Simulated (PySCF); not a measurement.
Homolysis of single bonds, series silaethenyl-X. All species are isolated molecules in the gas phase. One relaxed conformer stands for each flexible species; it need not be the lowest. Strings in code marks are SMILES.

Calculation: PBE0-D3(BJ)/def2-TZVP in PySCF 2.14.0. 

| species | dipole moment (D) |
|---|---|
| radical fragment (`[CH]([SiH]=C)C` (C–Si–C–C torsion 0°)) | – |
| radical fragment (`[I]`) | 0.00 |
| whole molecule (`C=[SiH]O` (C–Si–O–H torsion 0°)) | – |
| radical fragment (`[O]C`) | 2.02 |
| radical fragment (`C=[SiH][O]`) | 4.34 |
| whole molecule (`C=[SiH]C(=O)O` (C–Si–C–O torsion 0°, Si–C–O–H torsion -180°)) | – |
| radical fragment (`O=[C]O` (O–C–O–H torsion 0°)) | – |
| radical fragment (`[SiH3]`) | 0.03 |
| whole molecule (`[SiH](=C)S` (C–Si–S–H torsion 0°)) | – |
| whole molecule (`C=[SiH]SC` (C–Si–S–C torsion 0°)) | – |
| radical fragment (`[CH]=C`) | 0.70 |
| whole molecule (`B[SiH]=C` (H–B–Si–C torsion 180°)) | – |
